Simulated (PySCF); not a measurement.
# One shape, several levels: quartet BHSCl

We compute a comparison of 6 runs (UM06-2X/STO-6G, UPBE0/STO-6G, UMP2/STO-6G, NEVPT2(5,5)/STO-6G, UCCSDT/STO-6G, UCISD/STO-6G) of quartet BHSCl. 

The results are computed with PySCF 2.14.0.

9 further runs of the same task are left out: 9 set aside as unsound or not needed.

## (1) The system as given

The species is BHSCl (4 atoms), meant as a quartet with charge 0. SMILES of the parent species: `S[B]Cl`. The coordinates come from a PBE0-D4/def2-TZVP relaxation. That shape belongs to the parent species and isn't relaxed for this state.

Bond lengths: S1–B2 1.766 Å, B2–Cl3 1.722 Å, S1–H4 1.344 Å. Angles: S1–B2–Cl3 124.8°, B2–S1–H4 96.3°.

## (2) A single-point energy at UM06-2X/STO-6G (run 1)

Contents of mol.xyz:

```xyz
4
BClHS
S      0.566400    -0.789100     0.531400
B     -0.299600     0.475700    -0.345800
Cl    -2.014100     0.616000    -0.427300
H      1.802900    -0.362900     0.221400
```

Contents of job.py:

```python
from pyscf import gto, dft

mol = gto.Mole()
mol.atom = 'mol.xyz'
mol.basis = 'sto-6g'
mol.charge = 0
mol.spin = 3
mol.verbose = 3
mol.max_memory = 1860
mol.build()

mf = dft.UKS(mol, xc='m06-2x')
mf.conv_tol = 1e-10
mf.grids.level = 5
mf.kernel()
if not mf.converged:
    mf = mf.newton().run(mf.mo_coeff, mf.mo_occ)

e_final = mf.e_tot
print('E = %.10f Eh' % e_final)
```

Command:

```console
$ OMP_NUM_THREADS=1 python job.py
```

What it wrote:

```text
WARN: HOMO 0.0353907987212668 >= LUMO -0.301069587220328

WARN: HOMO -0.000231957768092594 >= LUMO -0.155930882333957

WARN: HOMO -0.0345527997800651 >= LUMO -0.108985593957244

WARN: HOMO -0.0430064897765867 >= LUMO -0.116099532791533

WARN: HOMO -0.0381527871294801 >= LUMO -0.114635635359715

WARN: HOMO -0.0384953693256302 >= LUMO -0.114560852292158

WARN: HOMO -0.0382751476950401 >= LUMO -0.114445521710391

WARN: HOMO -0.038339831462628 >= LUMO -0.114226607680204

WARN: HOMO -0.0383318266162173 >= LUMO -0.114218959057963

WARN: HOMO -0.0383356692124426 >= LUMO -0.114205309267877

WARN: HOMO -0.0383361344359042 >= LUMO -0.114204292889465

WARN: HOMO -0.0383364019153293 >= LUMO -0.114204410818803

WARN: HOMO -0.0383363929146312 >= LUMO -0.114204489422938

converged SCF energy = -880.494883100783  <S^2> = 3.7539561  2S+1 = 4.0019776
E = -880.4948831008 Eh
```

Wall time 9.9 s (1 thread of Arm Neoverse V1, shared host); peak memory 0.23 GiB.

## (3) A single-point energy at UPBE0/STO-6G (run 2)

Contents of job.py:

```python
from pyscf import gto, dft

mol = gto.M(
    atom='S 0.566400 -0.789100 0.531400; B -0.299600 0.475700 -0.345800; Cl -2.014100 0.616000 -0.427300; H 1.802900 -0.362900 0.221400',
    basis='sto-6g',
    charge=0,
    verbose=3,
    spin=3,
    max_memory=1860,
)

mf = dft.UKS(mol, xc='pbe0')
mf.conv_tol = 1e-10
mf.grids.level = 5
mf.kernel()
if not mf.converged:
    mf = mf.newton().run(mf.mo_coeff, mf.mo_occ)

e_tot = mf.e_tot
print('E = %.10f Eh' % e_tot)
```

Command:

```console
$ OMP_NUM_THREADS=1 python job.py
```

What it wrote:

```text
WARN: HOMO -0.000110894558594643 >= LUMO -0.289288170554207

WARN: HOMO 0.044018928728711 >= LUMO -0.157514149558178

WARN: HOMO 0.0166125572549866 >= LUMO -0.135745858941641

WARN: HOMO -0.00753226212673236 >= LUMO -0.14706915339918

WARN: HOMO 0.00135768359349869 >= LUMO -0.146559053244216

WARN: HOMO 0.00175330322511885 >= LUMO -0.146892657207141

WARN: HOMO 0.00210660778928023 >= LUMO -0.147090731146078

WARN: HOMO 0.00210989631109249 >= LUMO -0.147018445715908

WARN: HOMO 0.0021125422859099 >= LUMO -0.147004959021243

WARN: HOMO 0.00211238277844966 >= LUMO -0.147004927613314

WARN: HOMO 0.00211261349999953 >= LUMO -0.147005485914402

WARN: HOMO 0.00211254475999051 >= LUMO -0.147005430903292

converged SCF energy = -880.275569683008  <S^2> = 3.7532132  2S+1 = 4.0016063
E = -880.2755696830 Eh
```

It took 6.3 s on 1 thread of Arm Neoverse V1, shared host; peak memory 0.22 GiB.

## (4) The energy at UMP2/STO-6G (run 3)

Contents of job.py:

```python
from pyscf import gto, scf, mp

mol = gto.M(
    atom='''
S      1.070341    -1.491183     1.004200
B     -0.566162     0.898943    -0.653467
Cl    -3.806097     1.164071    -0.807480
H      3.406987    -0.685782     0.418385
''',
    spin=3,
    verbose=3,
    unit='bohr',
    max_memory=1860,
    charge=0,
    basis='sto-6g',
)

mf = scf.UHF(mol)
mf.conv_tol = 1e-10
mf.kernel()
if not mf.converged:
    mf = mf.newton().run(mf.mo_coeff, mf.mo_occ)

pt = mp.MP2(mf, frozen=11).run()
e_final = pt.e_tot
print('E = %.10f Eh' % e_final)
```

Command:

```console
$ OMP_NUM_THREADS=1 python job.py
```

What it wrote:

```text
WARN: HOMO 0.15938626542577 >= LUMO -0.300841453231808

converged SCF energy = -879.185652961852  <S^2> = 3.7587984  2S+1 = 4.0043968
E(UMP2) = -879.22169762666  E_corr = -0.0360446648075793
E(SCS-UMP2) = -879.225880622228  E_corr = -0.0402276603754424
E = -879.2216976267 Eh
```

Run time: 1.1 s. Hardware: 1 thread of Arm Neoverse V1, shared host; peak memory 0.12 GiB.

Runs 4 to 5 aren't shown in full; the table further down has their settings and results.

## (5) The energy at UCISD/STO-6G (run 6)

Contents of input.py:

```python
from pyscf import gto, scf, ci

molecule = gto.Mole()
molecule.atom = 'S 0.566400 -0.789100 0.531400; B -0.299600 0.475700 -0.345800; Cl -2.014100 0.616000 -0.427300; H 1.802900 -0.362900 0.221400'
molecule.verbose = 4
molecule.basis = 'sto-6g'
molecule.max_memory = 1860
molecule.spin = 3
molecule.charge = 0
molecule.build()

mf = scf.UHF(molecule)
mf.conv_tol = 1e-10
mf.kernel()
if not mf.converged:
    mf = mf.newton().run(mf.mo_coeff, mf.mo_occ)

cisd = ci.CISD(mf, frozen=11)
cisd.kernel()
energy = cisd.e_tot
print(f'total energy: {energy:.8f} hartree')
```

Command:

```console
$ OMP_NUM_THREADS=1 python input.py
```

What it wrote:

```text
PySCF version 2.14.0

[... 39 lines left out ...]
WARN: HOMO 0.159386261995909 >= LUMO -0.300841448804373
[... 46 lines left out ...]
converged SCF energy = -879.18565298982  <S^2> = 3.7587984  2S+1 = 4.0043968
[... 1 line left out ...]
******** <class 'pyscf.ci.ucisd.UCISD'> ********
CISD nocc = (np.int64(10), np.int64(7)), nmo = (13, 13)
frozen orbitals 11
max_cycle = 50
direct = 0
conv_tol = 1e-09
max_cycle = 50
max_space = 12
lindep = 0
nroots = 1
Init t2, MP2 energy = -0.0360446709405019
UCISD converged
E(UCISD) = -879.2373237357729  E_corr = -0.05167074595271063
total energy: -879.23732374 hartree
```

Run time: 1.1 s. Hardware: 1 thread of Arm Neoverse V1, shared host; peak memory 0.1 GiB.

## (6) All runs side by side

```
run               level  integration grid  frozen core orbitals  energy (Eh)  dipole moment (D) of the reference  HOMO energy (eV)   ⟨S²⟩  wall time
  1      UM06-2X/STO-6G                 5                     –  -880.494883                                5.90             -1.04  3.754      9.9 s
  2        UPBE0/STO-6G                 5                     –  -880.275570                                5.18              0.06  3.753      6.3 s
  3         UMP2/STO-6G                 –                    11  -879.221698                                6.79             -3.99  3.759      1.1 s
  4  NEVPT2(5,5)/STO-6G                 –                     –  -879.229657                                6.80                 –      –      1.3 s
  5       UCCSDT/STO-6G                 –                    11  -879.239458                                6.79             -3.99  3.759      3.3 s
  6        UCISD/STO-6G                 –                    11  -879.237324                                6.79             -3.99  3.759      1.1 s
```

## (7) Results

```
                                                         quantity          value
                                              run 6: total energy  -879.23732 Eh
                      run 6: dipole moment (Hartree–Fock density)         6.79 D
run 6: HOMO energy (Hartree–Fock orbitals) (highest over α and β)       -3.99 eV
 run 6: LUMO energy (Hartree–Fock orbitals) (lowest over α and β)        1.29 eV
              run 6: correlation energy (11 core orbitals frozen)      -51.7 mEh
                         run 6: ⟨S²⟩ of the reference determinant          3.759
```

What this shows: Totals of different functionals can't be ranked against each other. In runs 1, 2, 3, 4, 5, 6 the basis is minimal, so the values are rough. All runs together took 23 s, the longest 9.9 s.
